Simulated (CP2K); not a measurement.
**CCl3F (trichlorofluoromethane): GFN1-xTB**

What is the energy difference between two shapes of CCl3F (trichlorofluoromethane) at GFN1-xTB? 

The results are computed with CP2K 2026.2.

1 further run of the same task is left out (set aside as unsound or not needed).

### 1 The system as given

CCl3F: 5 atoms, total charge 0, spin state singlet. As SMILES, `FC(Cl)(Cl)Cl`. The shape is that of a GFN2-xTB optimisation.

Bond lengths: F1–C2 1.337 Å, C2–Cl3 1.772 Å, C2–Cl4 1.770 Å, C2–Cl5 1.771 Å. Angles: F1–C2–Cl3 108.5°, F1–C2–Cl4 108.6°, F1–C2–Cl5 108.5°, Cl3–C2–Cl4 110.4°, Cl3–C2–Cl5 110.4°, Cl4–C2–Cl5 110.4°.

### 2 Energy and forces at GFN1-xTB

job.inp reads:

```
&GLOBAL
  PROJECT_NAME job
  RUN_TYPE ENERGY_FORCE
  PRINT_LEVEL MEDIUM
&END GLOBAL

&FORCE_EVAL
  METHOD Quickstep
  &DFT
    CHARGE 0
    MULTIPLICITY 1
    &QS
      METHOD XTB
      EPS_DEFAULT 1.0E-10
      &XTB
        GFN_TYPE 1
        CHECK_ATOMIC_CHARGES F
      &END XTB
    &END QS
    &POISSON
      PERIODIC NONE
      POISSON_SOLVER ANALYTIC
    &END POISSON
    &SCF
      SCF_GUESS ATOMIC
      EPS_SCF 1.0E-07
      MAX_SCF 40
      &OT ON
        MINIMIZER DIIS
        PRECONDITIONER FULL_ALL
      &END OT
      &OUTER_SCF
        EPS_SCF 1.0E-07
        MAX_SCF 10
      &END OUTER_SCF
    &END SCF
    &PRINT
      &MOMENTS
        PERIODIC F
        REFERENCE COM
        MAX_MOMENT 1
      &END MOMENTS
      &MO_CUBES
        NLUMO 5
        NHOMO -1
        WRITE_CUBE F
      &END MO_CUBES
      &HIRSHFELD OFF
      &END HIRSHFELD
    &END PRINT
  &END DFT
  &SUBSYS
    &CELL
      ABC [angstrom] 12.3 12.4 12.5
      PERIODIC NONE
    &END CELL
    &COORD
      F      0.916070    -0.824430     0.680490
      C      0.046170    -0.041620     0.033580
      Cl    -1.393240     0.158250     1.047480
      Cl    -0.382250    -0.819340    -1.497580
      Cl     0.813250     1.527150    -0.263980
    &END COORD
    &TOPOLOGY
      &CENTER_COORDINATES
      &END CENTER_COORDINATES
    &END TOPOLOGY
  &END SUBSYS
  &PRINT
    &FORCES ON
    &END FORCES
  &END PRINT
&END FORCE_EVAL
```

The run is started by

```sh
$ OMP_NUM_THREADS=1 cp2k.psmp job.inp > job.out
```

The program printed:

```text
CP2K| version string:                                       CP2K version 2026.2
[...]
 GLOBAL| Method name                                                        CP2K
[...]
 GLOBAL| Run type                                                   ENERGY_FORCE
[...]
                             - Atoms:                                          5
[...]
                             - Spherical basis functions:                     35
[...]
 Number of electrons:                                                         32
[...]
     1 OT DIIS     0.15E+00    0.0     0.13908783       -19.7822502777 -1.98E+01
[...]
    17 OT DIIS     0.15E+00    0.0     0.00000006       -20.0014366160 -6.11E-13
  *** SCF run converged in    17 steps ***
[...]
 TB_DIPOLE| Moment [Debye]         -0.57331703       0.51399660      -0.43414292
 TB_DIPOLE| Derivative [a.u.]       0.00000000       0.00000000       0.00000000
[...]
 ENERGY| Total FORCE_EVAL ( QS ) energy [hartree]            -20.001436616018161
 FORCES| Atomic forces [hartree/bohr]
 FORCES|   Atom     x               y               z               |f|
 FORCES|      1 -2.14200798E-03  1.93458981E-03 -1.62067383E-03   3.31019933E-03
 FORCES|      2 -5.18075492E-03  4.79999935E-03 -3.36728407E-03   7.82424548E-03
 FORCES|      3  6.21225533E-03 -1.72191686E-03 -2.65548167E-03   6.97199375E-03
 FORCES|      4  2.57641365E-03  1.42308208E-03  5.74773872E-03   6.45752045E-03
 FORCES|      5 -1.46590608E-03 -6.43575438E-03  1.89570084E-03   6.86742286E-03
 FORCES| Sum    -1.86916455E-16  5.37764278E-17 -3.36102673E-17
 FORCES| Total atomic force                                       1.97381142E-16
[...]
```

Wall time 1 s (1 thread of Intel Xeon 6975P-C (Granite Rapids), shared host); peak memory 0.19 GiB.

### 3 The distorted shape

calc.inp reads:

```
&global
   project calc
   run_type ENERGY_FORCE
   print_level MEDIUM
&end global

&force_eval
   method QS
   &dft
      charge 0
      multiplicity 1
      ! Quickstep
      &qs
         method XTB
         eps_default 1.0E-10
         &xtb
            gfn_type 1
            check_atomic_charges F
         &end xtb
      &end qs
      ! isolated system
      &poisson
         periodic NONE
         poisson_solver ANALYTIC
      &end poisson
      &scf
         scf_guess ATOMIC
         eps_scf 1.0E-07
         max_scf 40
         &ot ON
            minimizer DIIS
            preconditioner FULL_ALL
         &end ot
         &outer_scf
            eps_scf 1.0E-07
            max_scf 10
         &end outer_scf
      &end scf
      ! extra output
      &print
         &moments
            periodic F
            reference COM
            max_moment 1
         &end moments
         &mo_cubes
            nlumo 5
            nhomo -1
            write_cube F
         &end mo_cubes
         &hirshfeld OFF
         &end hirshfeld
      &end print
   &end dft
   &subsys
      ! vacuum box
      &cell
         abc [angstrom] 12.3 12.4 12.6
         periodic NONE
      &end cell
      &coord
         F      0.928625    -0.832554     0.667501
         C      0.040580    -0.026488     0.047697
         Cl    -1.407038     0.139867     1.075248
         Cl    -0.375243    -0.829076    -1.510925
         Cl     0.820455     1.546775    -0.330623
      &end coord
      &topology
         &center_coordinates
         &end center_coordinates
      &end topology
   &end subsys
   &print
      &forces ON
      &end forces
   &end print
&end force_eval
```

The run is started by

```sh
$ OMP_NUM_THREADS=1 cp2k.psmp -i calc.inp > calc.out 2>&1
```

The program printed:

```text
CP2K| version string:                                       CP2K version 2026.2
[...]
 GLOBAL| Method name                                                        CP2K
[...]
 GLOBAL| Run type                                                   ENERGY_FORCE
[...]
                             - Atoms:                                          5
[...]
                             - Spherical basis functions:                     35
[...]
 Number of electrons:                                                         32
[...]
     1 OT DIIS     0.15E+00    0.0     0.14482368       -19.7737116916 -1.98E+01
[...]
    19 OT DIIS     0.15E+00    0.0     0.00000009       -19.9991184232 -3.41E-13
  *** SCF run converged in    19 steps ***
[...]
 TB_DIPOLE| Moment [Debye]         -0.65527014       0.62866307      -0.25529009
 TB_DIPOLE| Derivative [a.u.]       0.00000000       0.00000000       0.00000000
[...]
 ENERGY| Total FORCE_EVAL ( QS ) energy [hartree]            -19.999118423185614
 FORCES| Atomic forces [hartree/bohr]
 FORCES|   Atom     x               y               z               |f|
 FORCES|      1 -8.74196008E-03  1.19884649E-02 -3.45747656E-03   1.52348056E-02
 FORCES|      2 -1.02198604E-03 -1.85604858E-03 -1.16172827E-02   1.18089215E-02
 FORCES|      3  1.54774845E-02 -1.50612356E-04 -8.52500576E-03   1.76706235E-02
 FORCES|      4  1.99306737E-03  6.00698698E-03  1.45360222E-02   1.58540895E-02
 FORCES|      5 -7.70660576E-03 -1.59887910E-02  9.06374273E-03   1.99294917E-02
 FORCES| Sum    -1.69135539E-16  1.07552856E-16 -3.64291930E-17
 FORCES| Total atomic force                                       2.03719251E-16
[...]
```

Wall time 1.1 s (1 thread of Intel Xeon 6975P-C (Granite Rapids), shared host); peak memory 0.19 GiB.

### 4 Summary of results

At GFN1-xTB:

| quantity | value |
| --- | --- |
| first shape: total energy | -20.00144 Eh |
| first shape: dipole moment (from atomic charges alone) | 0.88 D |
| first shape: HOMO energy | -12.97 eV |
| first shape: dispersion energy | -5.60 kJ/mol |
| first shape: largest force on an atom | 0.402 eV/Å |
| distorted shape: total energy | -19.99912 Eh |
| distorted shape: dipole moment (from atomic charges alone) | 0.94 D |
| distorted shape: HOMO energy | -12.96 eV |
| distorted shape: dispersion energy | -5.59 kJ/mol |
| distorted shape: largest force on an atom | 1.025 eV/Å |
| energy change with the atoms displaced | 0.063 eV |

**Reading.** With the atoms displaced the energy rises by 0.06 eV (1.5 kcal/mol). The first shape isn't relaxed at this level, so the change isn't measured from a minimum. The largest force (first shape) is 0.40 eV/Å: the shape isn't a stationary point for this species at this level. The dipole (first shape) comes from point charges on the atoms alone, without atomic dipoles, so it is partial. The dipole (distorted shape) comes from point charges on the atoms alone, without atomic dipoles, so it is partial.
